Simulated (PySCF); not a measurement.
C5H5N, SMILES `c1ccncc1`, neutral singlet in the gas phase. 

Cartesian coordinates (Å):
```xyz
11

C      0.0084     1.1614     0.2714
C      1.1983     0.4438     0.1790
C      1.1306    -0.9125    -0.1417
N     -0.0113    -1.5584    -0.3642
C     -1.1434    -0.8651    -0.2738
C     -1.1915     0.4936     0.0401
H      0.0161     2.2259     0.5202
H      2.1643     0.9236     0.3517
H      2.0493    -1.5058    -0.2222
H     -2.0704    -1.4200    -0.4616
H     -2.1503     1.0135     0.1010
```
Charge 0, multiplicity 1.

All levels are single points at this geometry (PBE0-D3(BJ)/def2-SVP); Pople sets use spherical d functions. Orbital energies aren't observables, and empty levels follow the basis.

```
level                      HOMO (eV)  LUMO (eV)  gap (eV)  dipole (D)  vertical IE, Delta-SCF (eV)
-------------------------  ---------  ---------  --------  ----------  ---------------------------
M06-2X/def2-TZVP in PySCF      -8.73       0.04      8.77        2.22                         9.81
B3LYP/3-21G in PySCF           -6.54      -0.48      6.06        2.23                            –
BP86/6-31G* in PySCF           -5.62      -1.46      4.16        2.11                            –
PBE/6-31G* in PySCF            -5.50      -1.36      4.14        2.10                         9.08
HF/3-21G in PySCF              -9.62       3.48     13.10        2.43                            –
HF/STO-3G in PySCF             -8.13       6.71     14.83        2.04                            –
```
